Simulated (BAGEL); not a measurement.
**C5H10O (tetrahydropyran): HF/STO-3G (density fitting with cc-pvqz-jkfit)**

What is the vertical singlet–triplet gap of C5H10O (tetrahydropyran) at HF/STO-3G (density fitting with cc-pvqz-jkfit)? 

The calculation is run with BAGEL 1.2.2.

1 further run of the same task is left out (set aside as unsound or not needed).

## 1. The structure to begin with

C5H10O: 16 atoms, total charge 0, spin state singlet. As SMILES, `C1CCOCC1`. The shape is that of a PBE0-D4/def2-TZVP optimisation. The six-membered ring is boat-like, not the chair, which as a rule lies lower.

Bond lengths: C1–C2 1.520 Å, C2–C3 1.531 Å, C3–O4 1.414 Å, O4–C5 1.409 Å, C1–C6 1.531 Å, C5–C6 1.531 Å, C1–H7 1.092 Å, C1–H8 1.094 Å, C2–H9 1.095 Å, C2–H10 1.093 Å, C3–H11 1.093 Å, C3–H12 1.100 Å, C5–H13 1.101 Å, C5–H14 1.091 Å, C6–H15 1.093 Å, C6–H16 1.095 Å. Some angles: C1–C2–C3 109.3°, C2–C1–C6 109.5°, C2–C3–O4 112.5°, C3–O4–C5 111.8°, O4–C5–C6 110.8°, C1–C6–C5 109.8°, C1–C2–H9 109.3°, C1–C2–H10 111.6°, C3–C2–H9 110.5°, C3–C2–H10 109.6°.

## 2. A single-point energy at HF/STO-3G (density fitting with cc-pvqz-jkfit)

File hf.json:

```json
{ "bagel" : [

{
  "title" : "molecule",
  "basis" : "sto-3g",
  "df_basis" : "cc-pvqz-jkfit",
  "angstrom" : "true",
  "geometry" : [
    { "atom" : "C", "xyz" : [   -0.368040,    0.094410,    1.205630 ] },
    { "atom" : "C", "xyz" : [    1.063010,   -0.075870,    0.721210 ] },
    { "atom" : "C", "xyz" : [    1.079210,   -1.014780,   -0.487710 ] },
    { "atom" : "O", "xyz" : [   -0.143140,   -1.002440,   -1.199300 ] },
    { "atom" : "C", "xyz" : [   -0.693320,    0.292580,   -1.269450 ] },
    { "atom" : "C", "xyz" : [   -1.208420,    0.739830,    0.100720 ] },
    { "atom" : "H", "xyz" : [   -0.405940,    0.691790,    2.119350 ] },
    { "atom" : "H", "xyz" : [   -0.779300,   -0.888610,    1.453000 ] },
    { "atom" : "H", "xyz" : [    1.472290,    0.903560,    0.451740 ] },
    { "atom" : "H", "xyz" : [    1.708990,   -0.477900,    1.505570 ] },
    { "atom" : "H", "xyz" : [    1.218970,   -2.050130,   -0.166680 ] },
    { "atom" : "H", "xyz" : [    1.907320,   -0.757910,   -1.165140 ] },
    { "atom" : "H", "xyz" : [    0.060340,    0.998310,   -1.650600 ] },
    { "atom" : "H", "xyz" : [   -1.497970,    0.250780,   -2.005510 ] },
    { "atom" : "H", "xyz" : [   -2.259240,    0.464940,    0.220880 ] },
    { "atom" : "H", "xyz" : [   -1.154750,    1.831440,    0.166280 ] }
  ]
},
{ "title" : "hf" },
{ "title" : "print", "file" : "orbitals.molden", "orbitals" : "true" }

]}
```

The run is started by

```
$ BAGEL_NUM_THREADS=1 BAGEL hf.json > hf.out
```

Output:

```text
* using 1 threads per process

  ===============================================================
  ===============================================================

  *** Geometry ***

  { "atom" : "C", "xyz" : [     -0.695495,      0.178409,      2.278311 ] },
  { "atom" : "C", "xyz" : [      2.008798,     -0.143374,      1.362889 ] },
  { "atom" : "C", "xyz" : [      2.039411,     -1.917656,     -0.921638 ] },
  { "atom" : "O", "xyz" : [     -0.270495,     -1.894337,     -2.266349 ] },
  { "atom" : "C", "xyz" : [     -1.310185,      0.552896,     -2.398913 ] },
  { "atom" : "C", "xyz" : [     -2.283583,      1.398076,      0.190333 ] },
  { "atom" : "H", "xyz" : [     -0.767115,      1.307294,      4.004991 ] },
  { "atom" : "H", "xyz" : [     -1.472664,     -1.679230,      2.745772 ] },
  { "atom" : "H", "xyz" : [      2.782225,      1.707481,      0.853665 ] },
  { "atom" : "H", "xyz" : [      3.229523,     -0.903100,      2.845115 ] },
  { "atom" : "H", "xyz" : [      2.303519,     -3.874184,     -0.314980 ] },
  { "atom" : "H", "xyz" : [      3.604312,     -1.432242,     -2.201795 ] },
  { "atom" : "H", "xyz" : [      0.114026,      1.886532,     -3.119182 ] },
  { "atom" : "H", "xyz" : [     -2.830753,      0.473906,     -3.789865 ] },
  { "atom" : "H", "xyz" : [     -4.269345,      0.878609,      0.417403 ] },
  { "atom" : "H", "xyz" : [     -2.182161,      3.460920,      0.314224 ] },

  Number of auxiliary basis functions:     1146

  Since a DF basis is specified, we compute 2- and 3-index integrals:
    o Being stored without compression. Storage requirement is 0.015 GB

  Number of basis functions:       40
  Number of electrons      :       48

    * METHOD: MOLECULE                             2.86

  *** RHF ***

  === Nuclear Repulsion ===
   261.8823419978

      * DIIS with orbital gradients will be used.

  === RHF iteration (sto-3g) ===
      0       -266.64500420          0.01195856           0.19
      1       -266.71826269          0.00340530           0.18
      2       -266.72400672          0.00075428           0.18
      3       -266.72444942          0.00005573           0.18
      4       -266.72445223          0.00001598           0.18
      5       -266.72445247          0.00000197           0.18
      6       -266.72445248          0.00000057           0.18
      7       -266.72445248          0.00000013           0.18
      8       -266.72445248          0.00000003           0.18
      9       -266.72445248          0.00000001           0.18
    * SCF iteration converged.

    * Permanent dipole moment:
           (   -0.178617,    -0.425054,    -0.289196) a.u.

    * METHOD: HF                                   2.22

    * METHOD: PRINT                                0.01

  ===============================================================
```

Wall time 5.4 s (1 thread of Arm Neoverse N1, shared host); peak memory 0.13 GiB.

## 3. The triplet, same level

File hf.json:

```json
{ "bagel": [

{
  "title": "molecule",
  "basis": "sto-3g",
  "df_basis": "cc-pvqz-jkfit",
  "angstrom": "true",
  "geometry": [
    { "atom": "C", "xyz": [      -0.368040,       0.094410,       1.205630 ] },
    { "atom": "C", "xyz": [       1.063010,      -0.075870,       0.721210 ] },
    { "atom": "C", "xyz": [       1.079210,      -1.014780,      -0.487710 ] },
    { "atom": "O", "xyz": [      -0.143140,      -1.002440,      -1.199300 ] },
    { "atom": "C", "xyz": [      -0.693320,       0.292580,      -1.269450 ] },
    { "atom": "C", "xyz": [      -1.208420,       0.739830,       0.100720 ] },
    { "atom": "H", "xyz": [      -0.405940,       0.691790,       2.119350 ] },
    { "atom": "H", "xyz": [      -0.779300,      -0.888610,       1.453000 ] },
    { "atom": "H", "xyz": [       1.472290,       0.903560,       0.451740 ] },
    { "atom": "H", "xyz": [       1.708990,      -0.477900,       1.505570 ] },
    { "atom": "H", "xyz": [       1.218970,      -2.050130,      -0.166680 ] },
    { "atom": "H", "xyz": [       1.907320,      -0.757910,      -1.165140 ] },
    { "atom": "H", "xyz": [       0.060340,       0.998310,      -1.650600 ] },
    { "atom": "H", "xyz": [      -1.497970,       0.250780,      -2.005510 ] },
    { "atom": "H", "xyz": [      -2.259240,       0.464940,       0.220880 ] },
    { "atom": "H", "xyz": [      -1.154750,       1.831440,       0.166280 ] }
  ]
},

{
  "title": "uhf",
  "nopen": 2
},

{
  "title": "print",
  "file": "orbitals.molden",
  "orbitals": "true"
}

]}
```

The run is started by

```
$ BAGEL_NUM_THREADS=1 BAGEL hf.json > hf.out
```

Output:

```text
* using 1 threads per process

  ===============================================================
  ===============================================================

  *** Geometry ***

  { "atom" : "C", "xyz" : [     -0.695495,      0.178409,      2.278311 ] },
  { "atom" : "C", "xyz" : [      2.008798,     -0.143374,      1.362889 ] },
  { "atom" : "C", "xyz" : [      2.039411,     -1.917656,     -0.921638 ] },
  { "atom" : "O", "xyz" : [     -0.270495,     -1.894337,     -2.266349 ] },
  { "atom" : "C", "xyz" : [     -1.310185,      0.552896,     -2.398913 ] },
  { "atom" : "C", "xyz" : [     -2.283583,      1.398076,      0.190333 ] },
  { "atom" : "H", "xyz" : [     -0.767115,      1.307294,      4.004991 ] },
  { "atom" : "H", "xyz" : [     -1.472664,     -1.679230,      2.745772 ] },
  { "atom" : "H", "xyz" : [      2.782225,      1.707481,      0.853665 ] },
  { "atom" : "H", "xyz" : [      3.229523,     -0.903100,      2.845115 ] },
  { "atom" : "H", "xyz" : [      2.303519,     -3.874184,     -0.314980 ] },
  { "atom" : "H", "xyz" : [      3.604312,     -1.432242,     -2.201795 ] },
  { "atom" : "H", "xyz" : [      0.114026,      1.886532,     -3.119182 ] },
  { "atom" : "H", "xyz" : [     -2.830753,      0.473906,     -3.789865 ] },
  { "atom" : "H", "xyz" : [     -4.269345,      0.878609,      0.417403 ] },
  { "atom" : "H", "xyz" : [     -2.182161,      3.460920,      0.314224 ] },

  Number of auxiliary basis functions:     1146

  Since a DF basis is specified, we compute 2- and 3-index integrals:
    o Being stored without compression. Storage requirement is 0.015 GB

  Number of basis functions:       40
  Number of electrons      :       48

    * METHOD: MOLECULE                             3.48

  *** Open-shell HF ***

  === Nuclear Repulsion ===
   261.8823419978

      * DIIS with orbital gradients will be used.

  === UHF iteration (sto-3g) ===
      0       -266.18300922          0.02191885           0.38
      1       -266.31311868          0.01017823           0.41
      2       -266.35258128          0.00490733           0.56
      3       -266.36318882          0.00248446           0.56
      4       -266.36766880          0.00057533           0.50
      5       -266.36791697          0.00035878           0.39
      6       -266.36809507          0.00026998           0.37
      7       -266.36821467          0.00017862           0.37
      8       -266.36829778          0.00009611           0.37
      9       -266.36833043          0.00006202           0.37
     10       -266.36834929          0.00004790           0.37
     11       -266.36835820          0.00004214           0.37
     12       -266.36836899          0.00003131           0.37
     13       -266.36837794          0.00002194           0.37
     14       -266.36838223          0.00001169           0.37
     15       -266.36838304          0.00000648           0.38
     16       -266.36838328          0.00000306           0.37
     17       -266.36838330          0.00000225           0.58
     18       -266.36838331          0.00000154           0.56
     19       -266.36838331          0.00000091           0.44
     20       -266.36838332          0.00000049           0.39
     21       -266.36838332          0.00000028           0.37
     22       -266.36838332          0.00000010           0.37
     23       -266.36838332          0.00000004           0.37
     24       -266.36838332          0.00000002           0.37
     25       -266.36838332          0.00000001           0.37
    * SCF iteration converged.

    * S^2 (UHF) is 2.0093

    * Permanent dipole moment:
           (    0.170261,    -0.115055,     0.151213) a.u.

    * METHOD: UHF                                 11.12

    * METHOD: PRINT                                0.01

  ===============================================================
```

It took 15 s on 1 thread of Arm Neoverse N1, shared host; peak memory 0.13 GiB.

## 4. Outcome

At HF/STO-3G (density fitting with cc-pvqz-jkfit):

| quantity | value |
| --- | --- |
| singlet: total energy | -266.72445 Eh |
| singlet: dipole moment | 1.38 D |
| singlet: HOMO energy | -8.59 eV |
| singlet: LUMO energy | 14.76 eV |
| singlet: HOMO–LUMO gap | 23.34 eV |
| triplet: total energy | -266.36838 Eh |
| triplet: dipole moment | 0.65 D |
| triplet: ⟨S²⟩ | 2.009 |
| vertical energy of the triplet above the singlet | 9.689 eV |

At this shape the triplet lies 9.69 eV (935 kJ/mol) above the singlet. In a minimal basis such a difference can be off by several eV, whatever the method.
